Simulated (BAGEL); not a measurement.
# C2H4O− (SMILES C[CH][O-]): ROHF/6-31G(d) (density fitting with qzvpp-jkfit, spherical functions)

What is the vertical doublet–quartet gap of C2H4O− at ROHF/6-31G* (density fitting with qzvpp-jkfit, spherical functions)? 

The calculation is run with BAGEL 1.2.2.

3 further runs of the same task are left out: 1 that didn't finish, 2 set aside as unsound or not needed.

### 1 The structure to begin with

C2H4O−: 7 atoms, total charge -1, spin state doublet. SMILES: `C[CH][O-]`. The coordinates come from a GFN2-xTB relaxation.

Bond lengths: C1–C2 1.519 Å, C2–O3 1.311 Å, C1–H4 1.115 Å, C1–H5 1.100 Å, C1–H6 1.093 Å, C2–H7 1.124 Å. Angles: C1–C2–O3 121.0°, C1–C2–H7 111.8°, O3–C2–H7 117.8°, C2–C1–H4 114.7°, C2–C1–H5 110.8°, C2–C1–H6 109.8°, H4–C1–H5 106.3°, H4–C1–H6 106.6°, H5–C1–H6 108.4°.

### 2 The energy at ROHF/6-31G(d) (density fitting with qzvpp-jkfit, spherical functions)

File job.json:

```json
{ "bagel": [

{
  "title": "molecule",
  "basis": "6-31gs.json",
  "df_basis": "qzvpp-jkfit",
  "angstrom": "true",
  "geometry": [
    { "atom": "C", "xyz": [      -0.489130,       0.403130,      -0.073660 ] },
    { "atom": "C", "xyz": [       0.800230,      -0.385170,       0.075770 ] },
    { "atom": "O", "xyz": [       1.108100,      -0.966800,       1.209890 ] },
    { "atom": "H", "xyz": [      -1.398900,      -0.219570,      -0.239960 ] },
    { "atom": "H", "xyz": [      -0.427090,       1.093780,      -0.927220 ] },
    { "atom": "H", "xyz": [      -0.671930,       0.988150,       0.831200 ] },
    { "atom": "H", "xyz": [       1.078710,      -0.913510,      -0.876030 ] }
  ]
},

{
  "title": "rohf",
  "charge": -1,
  "nopen": 1
},

{
  "title": "print",
  "file": "orbitals.molden",
  "orbitals": "true"
}

]}
```

The basis set 6-31G* is read from a file made from the Basis Set Exchange's data (not shown).

Started as:

```bash
$ BAGEL_NUM_THREADS=1 BAGEL job.json > job.out
```

Standard output:

```text
* using 1 threads per process

  ===============================================================
  ===============================================================

  *** Geometry ***

  { "atom" : "C", "xyz" : [     -0.924322,      0.761805,     -0.139197 ] },
  { "atom" : "C", "xyz" : [      1.512216,     -0.727866,      0.143185 ] },
  { "atom" : "O", "xyz" : [      2.094006,     -1.826987,      2.286361 ] },
  { "atom" : "H", "xyz" : [     -2.643538,     -0.414927,     -0.453459 ] },
  { "atom" : "H", "xyz" : [     -0.807083,      2.066945,     -1.752192 ] },
  { "atom" : "H", "xyz" : [     -1.269764,      1.867333,      1.570740 ] },
  { "atom" : "H", "xyz" : [      2.038466,     -1.726284,     -1.655457 ] },

  Number of auxiliary basis functions:      299

  Since a DF basis is specified, we compute 2- and 3-index integrals:
    o Being stored without compression. Storage requirement is 0.006 GB

  Number of basis functions:       50
  Number of electrons      :       24

    * METHOD: MOLECULE                             0.07

  *** Open-shell HF ***

  === Nuclear Repulsion ===
    67.2693618176

      * DIIS with orbital gradients will be used.

  === ROHF iteration (6-31gs.json) ===
      0       -152.57506519          0.06246424           0.02
      1       -152.72277677          0.04154355           0.02
      2       -152.77095676          0.03005740           0.02
      3       -152.81815542          0.00236843           0.02
      4       -152.81831957          0.00083177           0.02
      5       -152.81841695          0.00019123           0.02
      6       -152.81843291          0.00008624           0.02
      7       -152.81843659          0.00005382           0.02
      8       -152.81843701          0.00002828           0.02
      9       -152.81843739          0.00001374           0.02
     10       -152.81843517          0.00000515           0.02
     11       -152.81843404          0.00000257           0.02
     12       -152.81843389          0.00000120           0.02
     13       -152.81843369          0.00000055           0.02
     14       -152.81843359          0.00000022           0.02
     15       -152.81843355          0.00000012           0.02
     16       -152.81843355          0.00000008           0.02
     17       -152.81843354          0.00000002           0.02
     18       -152.81843354          0.00000001           0.02
     19       -152.81843354          0.00000001           0.02
    * SCF iteration converged.

    * S^2 (ROHF) is 0.7500

    * Permanent dipole moment:
           (    0.980299,    -0.768651,     0.820954) a.u.

    * METHOD: ROHF                                 0.45

    * METHOD: PRINT                                0.01

  ===============================================================
```

Run time: 0.64 s. Hardware: 1 thread of Arm Neoverse V1, shared host.

### 3 The quartet, same level

File calc.json:

```json
{ "bagel": [

{
  "title": "molecule",
  "basis": "6-31gs.json",
  "df_basis": "qzvpp-jkfit",
  "angstrom": "true",
  "geometry": [
    { "atom": "C", "xyz": [      -0.489130,       0.403130,      -0.073660 ] },
    { "atom": "C", "xyz": [       0.800230,      -0.385170,       0.075770 ] },
    { "atom": "O", "xyz": [       1.108100,      -0.966800,       1.209890 ] },
    { "atom": "H", "xyz": [      -1.398900,      -0.219570,      -0.239960 ] },
    { "atom": "H", "xyz": [      -0.427090,       1.093780,      -0.927220 ] },
    { "atom": "H", "xyz": [      -0.671930,       0.988150,       0.831200 ] },
    { "atom": "H", "xyz": [       1.078710,      -0.913510,      -0.876030 ] }
  ]
},

{
  "title": "rohf",
  "charge": -1,
  "nopen": 3
},

{
  "title": "print",
  "file": "orbitals.molden",
  "orbitals": "true"
}

]}
```

The basis set 6-31G* is read from a file made from the Basis Set Exchange's data (not shown).

Started as:

```bash
$ BAGEL_NUM_THREADS=1 BAGEL calc.json > calc.out
```

Standard output:

```text
* using 1 threads per process

  ===============================================================
  ===============================================================

  *** Geometry ***

  { "atom" : "C", "xyz" : [     -0.924322,      0.761805,     -0.139197 ] },
  { "atom" : "C", "xyz" : [      1.512216,     -0.727866,      0.143185 ] },
  { "atom" : "O", "xyz" : [      2.094006,     -1.826987,      2.286361 ] },
  { "atom" : "H", "xyz" : [     -2.643538,     -0.414927,     -0.453459 ] },
  { "atom" : "H", "xyz" : [     -0.807083,      2.066945,     -1.752192 ] },
  { "atom" : "H", "xyz" : [     -1.269764,      1.867333,      1.570740 ] },
  { "atom" : "H", "xyz" : [      2.038466,     -1.726284,     -1.655457 ] },

  Number of auxiliary basis functions:      299

  Since a DF basis is specified, we compute 2- and 3-index integrals:
    o Being stored without compression. Storage requirement is 0.006 GB

  Number of basis functions:       50
  Number of electrons      :       24

    * METHOD: MOLECULE                             0.07

  *** Open-shell HF ***

  === Nuclear Repulsion ===
    67.2693618176

      * DIIS with orbital gradients will be used.

  === ROHF iteration (6-31gs.json) ===
      0       -152.34470380          0.05091101           0.02
      1       -152.45135604          0.04217826           0.02
      2       -152.49887462          0.03170403           0.02
      3       -152.56113175          0.00716112           0.02
      4       -152.57261183          0.00456201           0.02
      5       -152.57976541          0.00168287           0.02
      6       -152.58140866          0.00049945           0.02
      7       -152.58145247          0.00014356           0.02
      8       -152.58155605          0.00009853           0.02
      9       -152.58156540          0.00007470           0.02
     10       -152.58158537          0.00005551           0.02
     11       -152.58159918          0.00003037           0.02
     12       -152.58160301          0.00001704           0.02
     13       -152.58160307          0.00001314           0.02
     14       -152.58160285          0.00001045           0.02
     15       -152.58160302          0.00000734           0.02
     16       -152.58160271          0.00000525           0.02
     17       -152.58160271          0.00000375           0.02
     18       -152.58160275          0.00000280           0.02
     19       -152.58160289          0.00000190           0.02
     20       -152.58160289          0.00000132           0.02
     21       -152.58160291          0.00000077           0.02
     22       -152.58160290          0.00000053           0.02
     23       -152.58160289          0.00000044           0.02
     24       -152.58160289          0.00000037           0.02
     25       -152.58160288          0.00000026           0.02
     26       -152.58160288          0.00000018           0.02
     27       -152.58160289          0.00000014           0.02
     28       -152.58160289          0.00000010           0.02
     29       -152.58160289          0.00000008           0.02
     30       -152.58160289          0.00000006           0.02
     31       -152.58160289          0.00000005           0.02
     32       -152.58160289          0.00000004           0.02
     33       -152.58160289          0.00000003           0.02
     34       -152.58160289          0.00000002           0.02
     35       -152.58160289          0.00000001           0.02
     36       -152.58160289          0.00000001           0.02
     37       -152.58160289          0.00000001           0.02
    * SCF iteration converged.

    * S^2 (ROHF) is 3.7500

    * Permanent dipole moment:
           (   -1.429387,     0.970978,    -0.693757) a.u.

    * METHOD: ROHF                                 0.84

    * METHOD: PRINT                                0.01

  ===============================================================
```

Run time: 1.1 s. Hardware: 1 thread of Arm Neoverse V1, shared host.

### 4 What came out

At ROHF/6-31G* (density fitting with qzvpp-jkfit, spherical functions):

| quantity | value |
| --- | --- |
| doublet: total energy | -152.81843 Eh |
| doublet: ⟨S²⟩ | 0.750 |
| quartet: total energy | -152.58160 Eh |
| quartet: ⟨S²⟩ | 3.750 |
| vertical energy of the quartet above the doublet | 6.444 eV |

**Reading.** At this shape the quartet lies 6.44 eV (622 kJ/mol) above the doublet. For an anion a state so high probably lies above electron detachment.
